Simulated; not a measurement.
Cl4Si, triplet, at the geometry of the source list (a higher spin typed on purpose: for a closed-shell molecule this is an excited state); HF/3-21G run with an electronic-structure code.

Here is a job for the program.
Input:
```yaml
crystal:
  periodic: [false, false, false]
  atoms:
    - {symbol: Cl, position_ang: [-1.18100000, -1.20450000, -1.10200000]}
    - {symbol: Si, position_ang: [0.00000000, 0.00000000, 0.00000000]}
    - {symbol: Cl, position_ang: [-0.78700000, 1.85430000, 0.04460000]}
    - {symbol: Cl, position_ang: [0.12880000, -0.72030000, 1.87740000]}
    - {symbol: Cl, position_ang: [1.83920000, 0.07050000, -0.82000000]}
basis:
  gaussian:
    orbitals: 3-21G.json
hamiltonian:
  xc: hf
magnetization: {spin_polarized: true, initial_magnetization: 2}
```
The basis file holds 3-21G in the JSON format of the Basis Set Exchange.

What does the program print? Leave out banner, timings and long lists.


```
Functional definition: HF
697 factors; integrals over basis functions are off by at most 1.2e-4 eV
mean field evaluation 1: about -57588.9202 eV, gradient 1.2e1 eV
mean field evaluation 2: about -57588.9310 eV, gradient 1.2e1 eV
mean field evaluation 4: about -57590.2239 eV, gradient 1.5e0 eV
mean field evaluation 8: about -57590.2513 eV, gradient 9.0e-1 eV
mean field evaluation 16: about -57591.2450 eV, gradient 9.8e-2 eV
mean field evaluation 32: about -57591.2444 eV, gradient 1.4e-1 eV
mean field evaluation 64: about -57591.2450 eV, gradient 7.1e-5 eV
mean field evaluation 96: about -57591.2450 eV, gradient 3.6e-3 eV
mean field evaluation 128: about -57591.1257 eV, gradient 7.8e-1 eV
mean field evaluation 160: about -57590.7964 eV, gradient 3.8e-1 eV
mean field evaluation 192: about -57591.2451 eV, gradient 2.6e-3 eV
mean field evaluation 224: about -57589.5416 eV, gradient 4.0e0 eV
mean field evaluation 256: about -57591.2445 eV, gradient 1.3e-3 eV
mean field evaluation 288: about -57591.2435 eV, gradient 1.8e-1 eV
mean field evaluation 320: about -57590.9759 eV, gradient 1.1e0 eV
mean field evaluation 352: about -57589.9175 eV, gradient 2.5e0 eV
mean field evaluation 384: about -57589.8594 eV, gradient 5.7e-1 eV
mean field evaluation 416: about -57590.8205 eV, gradient 2.0e-2 eV
mean field evaluation 448: about -57591.2450 eV, gradient 1.1e-4 eV
mean field -57591.24511260 eV, -2116.4392211400 hartree, gradient 2.2e-6 eV, S^2 2.007133; 5 other end points of the search recorded, 0 dependent functions left out
reference -57591.24511260 eV, -2116.4392211400 hartree; 42, 40 occupied and 23, 25 virtual orbitals, 697 factors
Total energy: -57591.24511260 eV, -2116.4392211400 hartree
```
